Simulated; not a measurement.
The input, for the program:

```yaml
crystal:
  periodic: [false, false, false]
  atoms:
    - {symbol: B, position_ang: [0.086207, 0.005717, 0.765667]}
    - {symbol: N, position_ang: [-0.078667, 0.014091, -0.607710]}
    - {symbol: H, position_ang: [-0.002047, 1.028571, 1.349495]}
    - {symbol: H, position_ang: [0.081062, -1.120506, 1.367709]}
    - {symbol: H, position_ang: [-0.021997, 0.748616, -1.251818]}
    - {symbol: H, position_ang: [0.111533, -0.913823, -1.232852]}
basis:
  gaussian: {orbitals: cc-pVDZ}
correlation: {method: fic_mrcisd_q, electrons: all, active_space: {window: {electrons: 2, orbitals: 2}, states: [{multiplicity: 2, weights: [-1, 1]}]}}
accuracy: high
```

```sh
$ dft run in.yaml --threads 1 --pin off --events-out ev --progress --plain --max-ram 2176MiB
```

(1) One thing in this input was set wrong on purpose, beside settings that are merely unusual. What is the gravest fault, and what does the program do?

Results:

(1) Impossible set of states or weights. How the run ends: refused.
```
Error: set 0 asks for 2 states and needs as many positive weights; it has [-1.0, 1.0]
```

The run behind this (6 atoms in its input) lasted 0.03 s of wall time on one thread of Arm Neoverse V1. The host was shared with other jobs. The program was a development build.
